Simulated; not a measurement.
# B3LYP/6-31G(d) (spherical functions) run of BF (SMILES [B]F)

Aim: the vertical electron affinity of BF at B3LYP/6-31G* (spherical functions), from 2 runs. 

The results are computed with an electronic-structure code.

39 further runs of the same task are left out: 1 that didn't finish, 38 set aside as unsound or not needed.

**1. The structure to begin with**

BF: 2 atoms, total charge 0, spin state singlet. SMILES: `[B]F`. Geometry: relaxed at PBE0-D4/def2-TZVP.

Bond lengths: B1–F2 1.263 Å.

**2. The energy at B3LYP/6-31G(d) (spherical functions)**

Input file input.yaml:

```yaml
basis:
  gaussian: {orbitals: 6-31G_st_-spherical.json}
crystal:
  periodic: [false, false, false]
  atoms:
    - {symbol: B, position_ang: [0.000000, -0.000000, -0.009350]}
    - {symbol: F, position_ang: [-0.000000, 0.000000, 1.253740]}
hamiltonian: {xc: {name: B3LYP}}
accuracy: high
output: {orbitals: {seedname: orbitals}}
```

The basis set 6-31G* is read from a file made from the Basis Set Exchange's data (not shown).

Launch:

```console
$ dft run input.yaml --threads 1 --pin off --max-ram 3480MiB --events-out events.jsonl --progress --plain --runs-dir runs
```

The program printed:

```text
Warning: RAYON_NUM_THREADS=1 ignored (pool sized by the plan → 1); use --threads N
Functional definition: B3LYP
  name "B3LYP"
  parameter a0 = 0.2
  parameter ax = 0.72
  parameter ac = 0.81
  exchange = (1 - a0 - ax)*slater_x + ax*b88_x + a0*exact_x
  correlation = (1 - ac)*vwn_rpa_c + ac*lyp_c
514 factors; integrals over basis functions are off by at most 3.4e-9 eV
mean field evaluation 1: about -3391.4574 eV, gradient 2.1e1 eV
mean field evaluation 2: about -3390.3241 eV, gradient 3.5e1 eV
mean field evaluation 4: about -3392.0674 eV, gradient 1.9e-1 eV
mean field evaluation 8: about -3392.0661 eV, gradient 5.2e-3 eV
mean field evaluation 16: about -3392.0661 eV, gradient 1.0e-7 eV
mean field -3392.06606031 eV, -124.6561284915 hartree, gradient 1.8e-8 eV, S^2 0.000000; 0 other end points of the search recorded, 0 dependent functions left out
reference -3392.06608178 eV, -124.6561292804 hartree; 7, 7 occupied and 21, 21 virtual orbitals, 514 factors
Total energy: -3392.06608178 eV, -124.6561292804 hartree
```

It took 0.66 s on 1 thread of Arm Neoverse V1, shared host.

**3. The doublet anion at the same level**

Input file in.yaml:

```yaml
crystal:
  periodic: [false, false, false]
  atoms:
    - symbol: B
      position_ang: [0.000000, -0.000000, -0.009350]
    - symbol: F
      position_ang: [-0.000000, 0.000000, 1.253740]
basis:
  gaussian:
    orbitals: 6-31G_st_-spherical.json
total_charge: -1
magnetization:
  spin_polarized: true
  initial_magnetization: 1
hamiltonian:
  xc: {name: B3LYP}
accuracy: high
output: {orbitals: {seedname: orbitals}}
```

The basis set 6-31G* is read from a file made from the Basis Set Exchange's data (not shown).

Launch:

```console
$ dft run in.yaml --threads 1 --pin off --max-ram 3480MiB --events-out events.jsonl --progress --plain --runs-dir runs
```

The program printed, cut to the lines that bear on the results:

```text
Warning: RAYON_NUM_THREADS=1 ignored (pool sized by the plan → 1); use --threads N
[... 7 set-up lines as earlier in the session ...]
514 factors; integrals over basis functions are off by at most 3.4e-9 eV
mean field evaluation 1: about -3374.3634 eV, gradient 6.5e1 eV
mean field evaluation 2: about -3367.3464 eV, gradient 8.3e1 eV
mean field evaluation 4: about -3389.4664 eV, gradient 8.5e-1 eV
mean field evaluation 8: about -3389.4706 eV, gradient 1.3e-2 eV
mean field evaluation 16: about -3389.4706 eV, gradient 4.6e-7 eV
mean field -3389.47055282 eV, -124.5607453505 hartree, gradient 3.8e-8 eV, S^2 0.752211; 0 other end points of the search recorded, 0 dependent functions left out
reference -3389.47057513 eV, -124.5607461702 hartree; 8, 7 occupied and 20, 21 virtual orbitals, 514 factors
Total energy: -3389.47057513 eV, -124.5607461702 hartree
```

It took 1.2 s on 1 thread of Arm Neoverse V1, shared host; peak memory 0.096 GiB.

**4. Summary of results**

At B3LYP/6-31G* (spherical functions):

| quantity | value |
| --- | --- |
| singlet BF: total energy | -124.65613 Eh |
| singlet BF: HOMO energy | -7.28 eV |
| singlet BF: LUMO energy | -0.58 eV |
| singlet BF: HOMO–LUMO gap | 6.70 eV |
| doublet anion: total energy | -124.56075 Eh |
| doublet anion: HOMO energy (highest over α and β) | 5.83 eV |
| doublet anion: LUMO energy (lowest over α and β) | 7.90 eV |
| doublet anion: ⟨S²⟩ | 0.752 |
| vertical electron affinity (to the doublet anion) | -2.596 eV |

What this shows: The anion lies 2.60 eV (60 kcal/mol) above the neutral: the electron isn't bound at this level, and such a value depends on the basis. Without diffuse functions anions come out too high. The HOMO (doublet anion) lies at positive energy, 5.83 eV; only total energies tell whether the electron is bound.
